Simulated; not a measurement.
Mulliken charges of `OC(Cl)CF` from r2SCAN/def2-TZVPP (PBE0-D4/def2-TZVP geometry).

| atom | x (Å) | y (Å) | z (Å) | charge (e) |
| --- | --- | --- | --- | --- |
| O1 | -1.350 | 0.798 | -0.073 | -0.320 |
| C2 | -0.036 | 0.617 | 0.268 | 0.247 |
| Cl3 | 1.064 | 1.665 | -0.725 | -0.189 |
| C4 | 0.402 | -0.823 | 0.133 | 0.134 |
| F5 | 0.084 | -1.275 | -1.131 | -0.242 |
| H6 | -1.497 | 0.374 | -0.928 | 0.213 |
| H7 | 0.097 | 0.958 | 1.295 | 0.056 |
| H8 | 1.477 | -0.930 | 0.288 | 0.053 |
| H9 | -0.151 | -1.431 | 0.856 | 0.049 |

Question: By hand: the dipole of these point charges (1 e Å = 4.8032 D).

Answer: Σ q r = (0.013, -0.205, 0.450) e Å, of length 0.495 e Å = 2.38 D.

Question: How does the dipole of the full density compare? (An estimate is asked.)

Answer: The calculation gave: (-0.026, -0.313, 0.321) e Å, 2.16 D; the point charges give 1.10 times that, at 20° from its direction.

Point charges leave out the atoms' own dipoles, such as those of lone pairs, and Mulliken's split depends on the basis, so the two needn't agree.

Wall times of runs on this molecule (9 atoms): PBE0-D4/def2-TZVPP single point, 1.6 s; PBE0-D4/def2-TZVP relaxation, 16 s; PBE0-D4/def2-TZVP vibrational analysis, 72 s. They ran on 4 threads of Intel Xeon Platinum 8581C. The hosts were shared with other jobs. The program was a development build.
